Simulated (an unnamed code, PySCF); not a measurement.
Gas-phase reaction in SMILES: CCC [propane] → C[CH]C + H atom (the C-H bond at the site shown breaks; other sites are not compared here)
Each molecule is optimised on its own at B3LYP-D3(BJ)/def2-TZVP (unnamed code).

Wanted: bond dissociation energy (enthalpy at 298 K, with B3LYP-D3(BJ) rigid-rotor harmonic-oscillator terms from PySCF), in kcal/mol. Valence correlation only, unless marked. UHF or UKS for open shells. No spin-orbit coupling. Non-relativistic. CBS(X,Y): correlation extrapolated as X^-3; Hartree-Fock from the larger set. [CCSD(T)-MP2]/basis is that difference in the basis named.

From measured enthalpies of formation at 298 K: 98.6 kcal/mol (CCC -24.9, ATcT 1.112; C[CH]C 21.5, G2/97 table; H atom 52.1, ATcT 1.112). It holds spin-orbit effects, which the calculations lack, and core correlation, which the frozen-core levels lack. This is an older compilation, not checked against later work.

```json
[
 {"level": "HF/6-31G", "program": "unnamed code", "bond dissociation energy (kcal/mol)": "71.6", "error against measurement": "-27.0"},
 {"level": "HF/cc-pVTZ", "program": "unnamed code", "bond dissociation energy (kcal/mol)": "73.0", "error against measurement": "-25.6"},
 {"level": "HF/def2-TZVPD", "program": "PySCF", "bond dissociation energy (kcal/mol)": "72.6", "error against measurement": "-26.0"},
 {"level": "RI-HF/aug-cc-pVTZ", "program": "unnamed code", "bond dissociation energy (kcal/mol)": "72.8", "error against measurement": "-25.8"},
 {"level": "SVWN5/def2-TZVPD", "program": "unnamed code", "bond dissociation energy (kcal/mol)": "103.9", "error against measurement": "5.3"},
 {"level": "PBE-D4/def2-TZVPD", "program": "unnamed code + dftd4", "bond dissociation energy (kcal/mol)": "93.0", "error against measurement": "-5.6"},
 {"level": "B3LYP-D4/def2-TZVPD", "program": "unnamed code + dftd4", "bond dissociation energy (kcal/mol)": "95.1", "error against measurement": "-3.5"},
 {"level": "PBE0/STO-3G", "program": "unnamed code", "bond dissociation energy (kcal/mol)": "123.9", "error against measurement": "25.3"},
 {"level": "PBE0/def2-TZVPD", "program": "unnamed code", "bond dissociation energy (kcal/mol)": "93.0", "error against measurement": "-5.6"},
 {"level": "r2SCANh-D4/def2-TZVPD", "program": "unnamed code + dftd4", "bond dissociation energy (kcal/mol)": "91.8", "error against measurement": "-6.8"},
 {"level": "r2SCAN0-D4/def2-TZVPD", "program": "unnamed code + dftd4", "bond dissociation energy (kcal/mol)": "92.0", "error against measurement": "-6.6"},
 {"level": "LC-wPBE-D3(BJ)/def2-TZVPD", "program": "unnamed code + dftd3", "bond dissociation energy (kcal/mol)": "93.6", "error against measurement": "-5.0"},
 {"level": "LC-wPBE-D4/def2-TZVPD", "program": "unnamed code + dftd4", "bond dissociation energy (kcal/mol)": "93.7", "error against measurement": "-4.9"},
 {"level": "wB97X/def2-TZVPD", "program": "unnamed code", "bond dissociation energy (kcal/mol)": "95.7", "error against measurement": "-2.9"},
 {"level": "MP2/6-31G*", "program": "unnamed code", "bond dissociation energy (kcal/mol)": "90.7", "error against measurement": "-7.9"},
 {"level": "RI-MP2/CBS(cc-pVTZ,cc-pVQZ)", "program": "unnamed code", "bond dissociation energy (kcal/mol)": "99.0", "error against measurement": "0.4"},
 {"level": "SCS-MP2/STO-3G", "program": "unnamed code", "bond dissociation energy (kcal/mol)": "113.8", "error against measurement": "15.2"},
 {"level": "CCSD/6-31G", "program": "unnamed code", "bond dissociation energy (kcal/mol)": "87.0", "error against measurement": "-11.6"},
 {"level": "CCSD/6-31G*", "program": "unnamed code", "bond dissociation energy (kcal/mol)": "90.3", "error against measurement": "-8.3"},
 {"level": "CCSD/aug-cc-pVDZ", "program": "unnamed code", "bond dissociation energy (kcal/mol)": "94.4", "error against measurement": "-4.2"},
 {"level": "RI-MP2/CBS(cc-pVTZ,cc-pVQZ)+[CCSD(T)-MP2]/cc-pVTZ", "program": "unnamed code", "bond dissociation energy (kcal/mol)": "99.1", "error against measurement": "0.5"}
]
```
